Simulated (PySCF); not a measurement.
C4H7N.
SMILES: `C(#C)CCN`

Torsions of this conformer, `[CH:1]#[C:2][CH2:3][CH2:4][NH2:5]`: C2–C3–C4–N5 64°, H–N5–C4–C3 -178°, H–N5–C4–C3 -61°.

The closed-shell ground state was solved at several levels (PySCF, density fitting, gas phase, non-relativistic). The structure is a single PBE0-D3(BJ)/def2-SVP conformer in the gas phase; no vibrational or solvent corrections.

```tsv
level	basis functions	HOMO (eV)	LUMO (eV)	gap (eV)	dipole (D)
wB97X-D/def2-SVPD	156	-8.94	2.28	11.22	1.25
PBE0/pcSseg-1	120	-6.86	0.97	7.83	1.33
CAM-B3LYP/pcSseg-2	278	-8.46	1.18	9.64	1.29
```

Q: What might B3LYP/pcJ-1 (205 basis functions) give for the same quantities?

A: HOMO -6.58 eV, LUMO 0.71 eV, gap 7.29 eV, dipole 1.31 D.

Q: Over all these levels, which gives the widest orbital gap and which the narrowest?

A: wB97X-D/def2-SVPD (range-separated hybrid) has the widest, 11.22 eV, and B3LYP/pcJ-1 (global hybrid, 20 % exact exchange) the narrowest, 7.29 eV. Functional and basis both differ between the two, so the spread mixes both effects.

Q: How far do the dipole and the HOMO energy spread over the levels?

A: The dipole runs from 1.25 to 1.33 D (mean 1.29 D) and the HOMO from -8.94 to -6.58 eV.

Wall time of the runs with 12 atoms in the input: PBE0/pcSseg-1 NMR shielding, 8.9 s; B3LYP/pcJ-1 indirect spin-spin coupling, 24 s; CAM-B3LYP/pcSseg-2 NMR shielding, 50 s; TDDFT wB97X-D/def2-SVPD, 2.2 min. They ran on one thread of Intel Xeon Platinum 8488C. This isn't a like-for-like benchmark. The hosts were shared with other jobs.
